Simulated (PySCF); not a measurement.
**One molecule, many functionals**

Species: C5H8.
SMILES: `C=C/C=C/C`

Linear-response calculations in the def2-SVPD basis (PySCF; singlets by full response, triplets Tamm–Dancoff, core orbitals frozen in the response; HF means time-dependent Hartree–Fock). 'Strongest' is the level of largest summed f among the singlets computed (10 roots, of which the last may lack a degenerate partner); it can jump between rows when another state enters that window. S1 is the lowest singlet of each run and needn't be the same state throughout; f(S1) is that of one state. Isolated species at its PBE0-D3(BJ)/def2-SVP geometry (one conformer only).

```tsv
functional	kind	S1 (eV)	f(S1)	strongest (eV)	T1 (eV)	HOMO (eV)	gap (eV)	ionisation energy, ΔSCF (eV)
LDA	LDA	5.43	0.729	5.43	3.32	-5.68	3.85	8.62
PBE	GGA	5.45	0.732	5.45	3.13	-5.51	3.89	8.39
B3LYP	global hybrid, 20% exact exchange	5.61	0.793	5.61	3.14	-6.27	5.39	8.42
PBE0	global hybrid, 25% exact exchange	5.70	0.807	5.70	3.08	-6.47	5.79	8.41
BHandHLYP	global hybrid, 50% exact exchange	5.84	0.876	5.84	3.05	-7.29	7.69	8.25
CAM-B3LYP	range-separated hybrid	5.79	0.832	5.79	3.14	-7.69	8.12	8.48
wB97X-D	range-separated hybrid	5.80	0.834	5.80	3.23	-8.22	9.29	8.44
LC-wPBE	range-separated hybrid	5.99	0.856	5.99	3.07	-9.00	10.53	8.57
HF	Hartree–Fock	6.04	0.996	6.04	2.67	-8.50	11.39	not settled
```

S1 runs from 5.43 eV (LDA) to 6.04 eV (HF), a spread of 0.61 eV, while the orbital gap spreads over 7.5 eV. Along PBE (0%), B3LYP (20%), PBE0 (25%), BHandHLYP (50%), HF (100%) S1 rises with the share of exact exchange. −ε(HOMO) comes closest to its own ΔSCF ionisation energy with wB97X-D (-0.22 eV) and misses most with LDA (-2.94 eV). 'Not settled' means that the ion's SCF failed to converge or may have ended in another state than the lowest.

Timing: 9 timed runs behind this (inputs of 13 atoms) needed 12 to 81 s of wall time each (median 48 s), on one thread (processor not recorded). Among them: TDDFT HF/def2-SVPD, 12 s; TDDFT PBE0/def2-SVPD, 46 s; TDDFT CAM-B3LYP/def2-SVPD, 48 s; TDDFT LDA/def2-SVPD, 50 s; TDDFT wB97X-D/def2-SVPD, 54 s; TDDFT PBE/def2-SVPD, 81 s. The times give a sense of scale, and aren't a controlled comparison.
